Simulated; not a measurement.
Consider vertical energies of changing the electron count of C₂H₄FNO, SMILES OC=NCF (the DFT code, driven from Python).

The script, `c2h4fno_ip.py`:
```python
'''Removing and adding an electron on C2H4FNO at fixed geometry.'''

import dft as az


def energy_of(molecule, charge=0, unpaired=0):
    calc = molecule.calculation().basis(gaussian='def2-SVPD').functional('b3lyp', dispersion='d4')
    if charge:
        calc = calc.charge(charge)
    if unpaired:
        calc = calc.spin('collinear', total=unpaired)
    report = calc.run(threads=1).report
    if report['published_state_doubts']:
        print('  doubts:', report['published_state_doubts'])
    return report['free_energy_ev']

molecule = (
    az.Crystal.molecule()
    .atom('O', (-1.9116, 0.0341, 1.075))
    .atom('C', (-0.6744, 0.0323, 0.7146))
    .atom('N', (-0.4246, 0.0301, -0.541))
    .atom('C', (1.1195, -0.0096, -0.7761))
    .atom('F', (1.6654, -0.7929, 0.147))
    .atom('H', (-2.4824, 0.0974, 0.2419))
    .atom('H', (0.0324, 0.0184, 1.5882))
    .atom('H', (1.2774, -0.4556, -1.7555))
    .atom('H', (1.4869, 0.9995, -0.7112))
)

# delta-SCF style differences, no relaxation
parent = energy_of(molecule, 0, 0)
cation = energy_of(molecule, 1, 1)
print(f'E(N)   = {parent:.5f} eV')
print(f'E(N-1) = {cation:.5f} eV  (1 unpaired)')
print(f'vertical ionisation energy {cation - parent:.3f} eV')
anion = energy_of(molecule, -1, 1)
print(f'E(N+1) = {anion:.5f} eV  (1 unpaired)')
print(f'vertical electron affinity {parent - anion:.3f} eV' + ('' if anion < parent else ' (unbound in this basis)'))
print(f'fundamental gap IP - EA = {cation + anion - 2 * parent:.3f} eV')
```

What does it cost to change the electron count at this fixed geometry?

At this unrelaxed geometry removing an electron costs 10.16 eV and an added one is unbound in this basis (by 1.63 eV).

What the script printed:

```console
$ python c2h4fno_ip.py
E(N)   = -8386.67146 eV
E(N-1) = -8376.51179 eV  (1 unpaired)
vertical ionisation energy 10.160 eV
E(N+1) = -8385.04430 eV  (1 unpaired)
vertical electron affinity -1.627 eV (unbound in this basis)
fundamental gap IP - EA = 11.787 eV
```

Notes:
- Total energies depend on the basis set; only differences at equal settings carry meaning.
- The geometry is a force-field or estimated start, not a minimum of this method, and the basis set is short of its limit. All parts are taken at fixed geometry, without zero-point energy. At an unrelaxed start these energies can be a whole eV from those at the minimum, and a small affinity can change sign.
- b3lyp holds the VWN-RPA fit, as in Gaussian; the form of ORCA and Turbomole is b3lyp5.
- A negative electron affinity means that the anion is unbound here; its size hangs on the basis and tends to about zero as the basis grows, and so does its part in any gap built on it.
- Run time: 26 s on 1 thread of AMD EPYC 9R45 96-Core Processor (Zen 5), with other jobs on the host, peak memory 0.53 GiB.

(Lines on the test bed's own set-up are left out of the output.)
